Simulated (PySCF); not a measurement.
# CH2F (SMILES [CH2]F) at RPA/STO-3G

What is the vertical doublet–quartet gap of CH2F at RPA/STO-3G? The job is set up through a Python script.

The results are computed with PySCF 2.14.0.

## Step 1: The molecule

CH2F has 4 atoms, charge 0, and is taken as a doublet. SMILES: `[CH2]F`. The coordinates come from a PBE0-D4/def2-TZVP relaxation.

Bond lengths: C1–F2 1.331 Å, C1–H3 1.082 Å, C1–H4 1.082 Å. Angles: F2–C1–H3 115.1°, F2–C1–H4 115.1°, H3–C1–H4 124.6°.

## Step 2: A single-point energy at RPA/STO-3G

mol.xyz reads:

```xyz
4
CH2F
C     -0.030100    -0.057600    -0.131100
F      0.950000     0.694000     0.364600
H     -0.946900     0.472300    -0.352500
H      0.027000    -1.108700     0.119000
```

job.py reads:

```python
# [CH2]F
from pyscf import gto, scf
from pyscf.gw.urpa import URPA

mol = gto.Mole()
mol.atom = 'mol.xyz'
mol.basis = 'sto-3g'
mol.verbose = 3
mol.max_memory = 1860
mol.charge = 0
mol.spin = 1
mol.build()

mf = scf.UHF(mol)
mf.conv_tol = 1e-10
mf.kernel()
if not mf.converged:
    mf = mf.newton().run(mf.mo_coeff, mf.mo_occ)

rpa = URPA(mf, frozen=2)
rpa.kernel()
e_exx = mf.e_tot
energy = e_exx + rpa.e_corr
print('Final energy', energy)
```

Command:

```sh
$ OMP_NUM_THREADS=1 python job.py
```

Standard output:

```text
converged SCF energy = -136.53333686969  <S^2> = 0.76084555  2S+1 = 2.0108163
E(URPA) = -136.613439085565  E_corr = -0.0778879412232419  E_hf = -136.535551144342
Final energy -136.61122481091303
```

Wall time 0.8 s (1 thread of Arm Neoverse V1, shared host); peak memory 0.12 GiB.

## Step 3: The quartet, same level

run.py reads:

```python
from pyscf import gto, scf
from pyscf.gw.urpa import URPA

molecule = gto.M(
    atom='C -0.030100 -0.057600 -0.131100; F 0.950000 0.694000 0.364600; H -0.946900 0.472300 -0.352500; H 0.027000 -1.108700 0.119000',
    basis='sto-3g',
    verbose=4,
    spin=3,
    max_memory=1860,
)

hf = scf.UHF(molecule)
hf.conv_tol = 1e-10
hf.kernel()
if not hf.converged:
    hf = hf.newton().run(hf.mo_coeff, hf.mo_occ)

rpa = URPA(hf, frozen=2)
rpa.kernel()
e_exx = hf.e_tot
energy = e_exx + rpa.e_corr
print('Final energy', energy)
```

Command:

```sh
$ OMP_NUM_THREADS=1 python run.py
```

Standard output:

```text
PySCF version 2.14.0

[INPUT] num. atoms = 4
[INPUT] num. electrons = 17
[INPUT] charge = 0
[INPUT] spin (= nelec alpha-beta = 2S) = 3
[INPUT] symmetry False subgroup None
[INPUT] Mole.unit = angstrom
[INPUT] Symbol           X                Y                Z      unit          X                Y                Z       unit  Magmom
[INPUT]  1 C     -0.030100000000  -0.057600000000  -0.131100000000 AA   -0.056880756349  -0.108848224775  -0.247743094930 Bohr   0.0
[INPUT]  2 F      0.950000000000   0.694000000000   0.364600000000 AA    1.795239818337   1.311469930448   0.688994145016 Bohr   0.0
[INPUT]  3 H     -0.946900000000   0.472300000000  -0.352500000000 AA   -1.789381667351   0.892517648632  -0.666128458909 Bohr   0.0
[INPUT]  4 H      0.027000000000  -1.108700000000   0.119000000000 AA    0.051022605363  -2.095139354305   0.224877408823 Bohr   0.0

nuclear repulsion = 32.2861446542475
number of shells = 8
number of NR pGTOs = 36
number of NR cGTOs = 12
basis = sto-3g
ecp = {}

******** <class 'pyscf.scf.uhf.UHF'> ********
method = UHF
initial guess = minao
damping factor = 0
level_shift factor = 0
DIIS = <class 'pyscf.scf.diis.CDIIS'>
diis_start_cycle = 1
diis_space = 8
diis_damp = 0
SCF conv_tol = 1e-10
SCF conv_tol_grad = None
SCF max_cycles = 50
direct_scf = True
direct_scf_tol = 1e-13
number electrons alpha = 10  beta = 7
Set gradient conv threshold to 1e-05
init E= -136.489512777407
[... the frontier-level lines of each cycle are left out ...]


cycle= 1 E= -135.908082197592  delta_E= 0.581  |g|= 0.259  |ddm|= 2.62


cycle= 2 E= -136.023066023561  delta_E= -0.115  |g|= 0.169  |ddm|= 0.629
cycle= 3 E= -136.056386455789  delta_E= -0.0333  |g|= 0.107  |ddm|= 0.289
cycle= 4 E= -136.090560344363  delta_E= -0.0342  |g|= 0.0586  |ddm|= 0.421
cycle= 5 E= -136.101829760695  delta_E= -0.0113  |g|= 0.0249  |ddm|= 0.352
cycle= 6 E= -136.103711100634  delta_E= -0.00188  |g|= 0.0117  |ddm|= 0.181
cycle= 7 E= -136.104152508903  delta_E= -0.000441  |g|= 0.00329  |ddm|= 0.157
cycle= 8 E= -136.104167405657  delta_E= -1.49e-05  |g|= 0.00129  |ddm|= 0.0253
cycle= 9 E= -136.104172202737  delta_E= -4.8e-06  |g|= 0.000443  |ddm|= 0.0156
cycle= 10 E= -136.104172614502  delta_E= -4.12e-07  |g|= 7.78e-05  |ddm|= 0.0023
cycle= 11 E= -136.104172623329  delta_E= -8.83e-09  |g|= 3.64e-05  |ddm|= 0.000487
cycle= 12 E= -136.104172626589  delta_E= -3.26e-09  |g|= 6.37e-06  |ddm|= 0.000379
cycle= 13 E= -136.104172626681  delta_E= -9.2e-11  |g|= 6.26e-07  |ddm|= 3.18e-05
Extra cycle  E= -136.104172626682  delta_E= -7.96e-13  |g|= 4.96e-07  |ddm|= 1.03e-06
converged SCF energy = -136.104172626682  <S^2> = 3.757161  2S+1 = 4.0035789

******** <class 'pyscf.gw.urpa.URPA'> ********
nocc = (np.int64(8), np.int64(5)), nmo = (10, 10)
frozen orbitals 2
mem_avail = 1736.64  mem_blk = 0.00  auxlen = 124

******** <class 'pyscf.df.df.DF'> ********
auxbasis = auxmol.basis = {'H': 'def2-svp-ri', 'C': 'def2-svp-ri', 'F': 'def2-svp-ri'}
Lowest orbital energy difference: ( 6.7397e-01,  7.0586e-01)
E(URPA) = -136.162039437963  E_corr = -0.0557234895454753  E_hf = -136.106315948418
Final energy -136.159896116227
```

It took 0.78 s on 1 thread of Arm Neoverse V1, shared host; peak memory 0.12 GiB.

## Step 4: What came out

At RPA/STO-3G, 2 core orbitals frozen:

```
                                                           quantity          value
                                              doublet: total energy  -136.61122 Eh
                      doublet: dipole moment (Hartree–Fock density)         0.91 D
doublet: HOMO energy (Hartree–Fock orbitals) (highest over α and β)       -8.43 eV
 doublet: LUMO energy (Hartree–Fock orbitals) (lowest over α and β)        8.72 eV
                          doublet: RPA correlation energy (valence)      -77.9 mEh
                                                      doublet: ⟨S²⟩          0.761
                                              quartet: total energy  -136.15990 Eh
                      quartet: dipole moment (Hartree–Fock density)         1.40 D
quartet: HOMO energy (Hartree–Fock orbitals) (highest over α and β)        0.78 eV
 quartet: LUMO energy (Hartree–Fock orbitals) (lowest over α and β)        6.20 eV
                          quartet: RPA correlation energy (valence)      -55.7 mEh
                                                      quartet: ⟨S²⟩          3.757
                   vertical energy of the quartet above the doublet      12.281 eV
```

In words: At this shape the quartet lies 12.28 eV (1185 kJ/mol) above the doublet. Mulliken charges (quartet) of the mean-field density run from -0.26 on C1 to +0.25 on F2.
